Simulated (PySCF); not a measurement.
An unknown is described by computed data only.

Elements present: C, H and O. Monoisotopic mass: 88.0524 u.

* Dipole: 1.80 D [wB97X-D/def2-SVPD]
* UV, first state: lowest singlet excitation: 5.91 eV (210 nm, f = 0.001) [TDDFT wB97X-D/def2-SVPD]
* 1H NMR: chemical shifts (computed TMS as zero) by class: 5.46 (1 H), 2.70 (1 H), 1.18 (6 H) ppm [GIAO KT2/pcSseg-2]
* Triplet: lowest triplet excitation (Tamm–Dancoff): 5.42 eV [TDA wB97X-D/def2-SVPD]
* Valence photoelectron: vertical ionisation energy: 10.49 eV [ΔSCF wB97X-D/def2-SVPD]
* Polarisability: 56.5 au [wB97X-D/def2-SVPD]
* UV, strongest line: among the 10 lowest singlet transitions: S3 at 8.59 eV (144 nm, f = 0.079) [TDDFT wB97X-D/def2-SVPD]
* NMR, other nuclei: isotropic shieldings of nuclei other than C and H, by class: -72 (1 O), 117 (1 O) ppm [GIAO KT2/pcSseg-2]
* 13C NMR: chemical shifts (computed TMS as zero) by class: 174.0 (1 C), 36.8 (1 C), 20.9 (2 C) ppm [GIAO KT2/pcSseg-2]
* Rotational structure: rotational constants A, B, C: 4.937, 3.222, 2.184 GHz [PBE0-D3(BJ)/def2-SVP]

Electronic properties: PySCF, gas phase, density fitting. Levels stand in brackets. Geometry: PBE0-D3(BJ)/def2-SVP, one conformer, isolated molecule. Each NMR value is the plain mean over a class of atoms that symmetry, rotation or inversion makes alike.

Question: Which formula fits the mass and the elements?

Answer: C4H8O2 (calculated 88.0524). No other formula that holds each of these elements comes within 0.0003 u with a fitting electron parity and a possible valence count.

Question: Give a SMILES that accounts for the data.

Answer: Numbering: `[CH3:1][CH:2]([CH3:3])[C:4](=[O:5])[OH:6]`. Its formula, C4H8O2, gives 1 degree of unsaturation: 0 rings and 1 π bond in the structure found. 4 carbons fall into 3 classes; from least to most shielded: carboxylic acid carbon [C4] (174.0 ppm), sp3 carbon next to a carbonyl [C2] (36.8 ppm), methyl carbon [C1/C3] (20.9 ppm, 2 C, up to 2.9 ppm apart in this geometry). Hydrogen classes from least to most shielded: 1 H on an acid hydroxyl oxygen, O6 (5.46 ppm), 1 H on an sp3 carbon next to a carbonyl, C2 (2.70 ppm), 6 H on 2 methyl carbons, C1/C3 (1.18 ppm, a mean of values up to 1.1 ppm apart in this geometry). The other shieldings belong to: -72 ppm, acid carbonyl oxygen [O5]; 117 ppm, acid hydroxyl oxygen [O6]. The first electron is taken from the HOMO, whose largest Löwdin shares are 0.63 on the acid carbonyl oxygen, 0.10 on the acid hydroxyl oxygen, 0.09 on the sp3 carbon next to a carbonyl and 0.09 on the carboxylic acid carbon. The optimised geometry has point group C1 and is an asymmetric top. Structure: isobutyric acid (`CC(C)C(=O)O`). Computed isomers that give other values at the same levels: `CCCC(=O)O` (rotational constant A: 9.115 GHz; this holds for the one conformer computed); `CCOCC=O` (rotational constant A: 11.180 GHz; this holds for the one conformer computed); `CCC(=O)OC` (rotational constant A: 9.612 GHz; this holds for the one conformer computed). The assignments are read from this structure; whether some other isomer fits the data as well wasn't checked.

Conformer computed: `[CH3:1][CH:2]([CH3:3])[C:4](=[O:5])[OH:6]`: C1–C2–C4–O5 3°, H–O6–C4–C2 180°.

Wall time of the runs with 14 atoms in the input: PBE0-D3(BJ)/def2-SVP geometry optimisation (4 runs), 22 to 38 s each; TDDFT wB97X-D/def2-SVPD, 65 s; KT2/pcSseg-2 NMR shielding, 77 s. They ran on one thread of Intel Xeon Platinum 8488C or Intel Xeon at 2.6 GHz (where recorded). Each time covers all that its run computed. Some hosts were shared, so the times are rough.
